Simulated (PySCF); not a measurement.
Worked example for cyclopentadiene: ionisation energy to the radical cation

Structure: `C1=CCC=C1` (C5H6).

These are calculated values, ωB97X-D3(BJ)/ma-def2-TZVP in PySCF (grid level 2) at geometries from PBE0-D3(BJ)/ma-def2-SVP. The prefix ma- adds one diffuse s and one diffuse p function on all atoms but H. Zero-point energies come from unscaled PBE0-D3(BJ)/ma-def2-SVP harmonic frequencies.

```jsonl
{"state": "parent", "structure": "parent", "E / Eh": "-194.270377"}
{"state": "radical cation", "structure": "parent", "E / Eh": "-193.958721"}
{"state": "radical cation", "structure": "radical cation", "E / Eh": "-193.964144"}
{"state": "parent", "structure": "radical cation", "E / Eh": "-194.261437"}
```

Zero-point energy of the radical cation less that of the parent: -0.012 eV. 1 Eh = 27.2114 eV.

Task: Work out the vertical and adiabatic ionisation energy.

Result: Vertical: (-193.958721) − (-194.270377) = 0.311656 Eh = 8.48 eV. Adiabatic: 0.306233 Eh = 8.333 eV, and 8.32 eV with zero-point energy.

Task: And the inner reorganisation energy of self-exchange?

Result: The radical cation relaxes by 147.6 meV and the parent by 243.3 meV, so λ = 391 meV.

Run times: 5 timed runs behind this (inputs of 11 atoms) took 6.9 s to 9 min of wall time each (median 15 s), on one thread of Intel Xeon 6975P-C. The hosts were shared, so the times are rough.
